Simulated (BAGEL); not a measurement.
**HF/6-311+G(d,p) (density fitting with cc-pvqz-jkfit) run of S2F2 (Difluorodisulfane)**

What is the vertical ionisation energy of S2F2 (Difluorodisulfane) at HF/6-311+G** (density fitting with cc-pvqz-jkfit)? 

The results are computed with BAGEL 1.2.2.

4 further runs of the same task are left out: 1 that didn't finish, 3 set aside as unsound or not needed. Runs told in other sessions of the task aren't counted.

### 1 The molecule

The species is S2F2 (4 atoms), meant as a singlet with charge 0. SMILES: `FSSF`. Geometry: relaxed at PBE0-D4/def2-TZVP.

Bond lengths: F1–S2 1.631 Å, S2–S3 1.890 Å, S3–F4 1.631 Å. Angles: F1–S2–S3 108.6°, S2–S3–F4 108.6°.

### 2 A single-point energy at HF/6-311+G(d,p) (density fitting with cc-pvqz-jkfit)

File input.json:

```json
{ "bagel" : [

{
  "title" : "molecule",
  "basis" : "6-311+gss.json",
  "df_basis" : "cc-pvqz-jkfit",
  "angstrom" : "true",
  "geometry" : [
    { "atom" : "F", "xyz" : [   -1.783750,   -0.199930,   -0.621590 ] },
    { "atom" : "S", "xyz" : [   -0.467670,    0.764150,   -0.632370 ] },
    { "atom" : "S", "xyz" : [    1.044990,   -0.276390,   -0.184720 ] },
    { "atom" : "F", "xyz" : [    1.206410,   -0.287820,    1.438680 ] }
  ]
},
{
  "title" : "hf"
},
{
  "title" : "print",
  "file" : "orbitals.molden",
  "orbitals" : "true"
}

]}
```

The basis set 6-311+G** is read from a file made from the Basis Set Exchange's data (not shown).

On the command line:

```sh
$ BAGEL_NUM_THREADS=1 BAGEL input.json > input.out
```

What it wrote:

```text
* using 1 threads per process

  ===============================================================
  ===============================================================

  *** Geometry ***

  { "atom" : "F", "xyz" : [     -3.370799,     -0.377813,     -1.174635 ] },
  { "atom" : "S", "xyz" : [     -0.883768,      1.444034,     -1.195006 ] },
  { "atom" : "S", "xyz" : [      1.974745,     -0.522301,     -0.349070 ] },
  { "atom" : "F", "xyz" : [      2.279784,     -0.543901,      2.718711 ] },

  Number of auxiliary basis functions:      508

  Since a DF basis is specified, we compute 2- and 3-index integrals:
    o Being stored without compression. Storage requirement is 0.044 GB

  Number of basis functions:      104
  Number of electrons      :       50

    * METHOD: MOLECULE                             0.22

  *** RHF ***

  === Nuclear Repulsion ===
   230.1283191138

      * DIIS with orbital gradients will be used.

  === RHF iteration (6-311+gss.json) ===
      0       -993.51240201          0.02992779           0.09
      1       -993.64673179          0.02771725           0.08
      2       -993.91575293          0.00216825           0.09
      3       -993.92414122          0.00073293           0.09
      4       -993.92545790          0.00023761           0.09
      5       -993.92560410          0.00005804           0.09
      6       -993.92560993          0.00001246           0.09
      7       -993.92561014          0.00000438           0.09
      8       -993.92561015          0.00000189           0.09
      9       -993.92561015          0.00000049           0.09
     10       -993.92561015          0.00000022           0.09
     11       -993.92561015          0.00000008           0.09
     12       -993.92561015          0.00000003           0.09
     13       -993.92561015          0.00000001           0.09
     14       -993.92561015          0.00000000           0.09
    * SCF iteration converged.

    * Permanent dipole moment:
           (   -0.419075,    -0.354045,     0.593092) a.u.

    * METHOD: HF                                   1.51

    * METHOD: PRINT                                0.02

  ===============================================================
```

It took 1.9 s on 1 thread of Arm Neoverse V2, shared host; peak memory 0.14 GiB.

### 3 The doublet cation, same level

File input.json:

```json
{ "bagel": [

{
  "title": "molecule",
  "basis": "6-311+gss.json",
  "df_basis": "cc-pvqz-jkfit",
  "angstrom": true,
  "geometry": [
    { "atom": "F", "xyz": [      -1.783750,      -0.199930,      -0.621590 ] },
    { "atom": "S", "xyz": [      -0.467670,       0.764150,      -0.632370 ] },
    { "atom": "S", "xyz": [       1.044990,      -0.276390,      -0.184720 ] },
    { "atom": "F", "xyz": [       1.206410,      -0.287820,       1.438680 ] }
  ]
},

{ "title": "uhf", "charge": 1, "nopen": 1 },

{ "title": "print", "file": "orbitals.molden", "orbitals": true }

]}
```

The basis set 6-311+G** is read from a file made from the Basis Set Exchange's data (not shown).

On the command line:

```sh
$ BAGEL_NUM_THREADS=1 BAGEL input.json > input.out
```

What it wrote:

```text
* using 1 threads per process

  ===============================================================
  ===============================================================

  *** Geometry ***

  { "atom" : "F", "xyz" : [     -3.370799,     -0.377813,     -1.174635 ] },
  { "atom" : "S", "xyz" : [     -0.883768,      1.444034,     -1.195006 ] },
  { "atom" : "S", "xyz" : [      1.974745,     -0.522301,     -0.349070 ] },
  { "atom" : "F", "xyz" : [      2.279784,     -0.543901,      2.718711 ] },

  Number of auxiliary basis functions:      508

  Since a DF basis is specified, we compute 2- and 3-index integrals:
    o Being stored without compression. Storage requirement is 0.044 GB

  Number of basis functions:      104
  Number of electrons      :       50

    * METHOD: MOLECULE                             0.21

  *** Open-shell HF ***

  === Nuclear Repulsion ===
   230.1283191138

      * DIIS with orbital gradients will be used.

  === UHF iteration (6-311+gss.json) ===
      0       -993.07234128          0.06105735           0.17
      1       -993.15074120          0.06293889           0.17
      2       -993.28976361          0.05039494           0.17
      3       -993.52451410          0.00259282           0.17
      4       -993.52822262          0.00099746           0.18
      5       -993.52920407          0.00039821           0.17
      6       -993.52942823          0.00014539           0.18
      7       -993.52946301          0.00006897           0.17
      8       -993.52947276          0.00004810           0.18
      9       -993.52947886          0.00003324           0.18
     10       -993.52948285          0.00002031           0.18
     11       -993.52948491          0.00001090           0.18
     12       -993.52948557          0.00000490           0.18
     13       -993.52948577          0.00000172           0.18
     14       -993.52948580          0.00000087           0.18
     15       -993.52948581          0.00000059           0.18
[... 14 lines of this table left out ...]
     30       -993.52948582          0.00000002           0.18
     31       -993.52948582          0.00000001           0.17
     32       -993.52948582          0.00000001           0.17
     33       -993.52948582          0.00000001           0.17
     34       -993.52948582          0.00000001           0.17
     35       -993.52948582          0.00000001           0.17
     36       -993.52948582          0.00000001           0.17
     37       -993.52948582          0.00000001           0.17
    * SCF iteration converged.

    * S^2 (UHF) is 0.8227

    * Permanent dipole moment:
           (   -0.526671,    -0.444962,     0.745389) a.u.

    * METHOD: UHF                                  6.80

    * METHOD: PRINT                                0.02

  ===============================================================
```

Run time: 7.5 s. Hardware: 1 thread of Arm Neoverse V2, shared host; peak memory 0.14 GiB.

### 4 What came out

At HF/6-311+G** (density fitting with cc-pvqz-jkfit):

```
                                          quantity          value
                        singlet S2F2: total energy  -993.92561 Eh
                       singlet S2F2: dipole moment         2.05 D
                         singlet S2F2: HOMO energy      -11.85 eV
                         singlet S2F2: LUMO energy        1.66 eV
                       singlet S2F2: HOMO–LUMO gap       13.51 eV
                      doublet cation: total energy  -993.52949 Eh
                              doublet cation: ⟨S²⟩          0.823
vertical ionisation energy (to the doublet cation)      10.779 eV
```

**Reading.** Removing an electron at fixed nuclei costs 10.78 eV (249 kcal/mol). −ε(HOMO) before ionisation, 11.85 eV, is 1.07 eV above this ionisation energy.
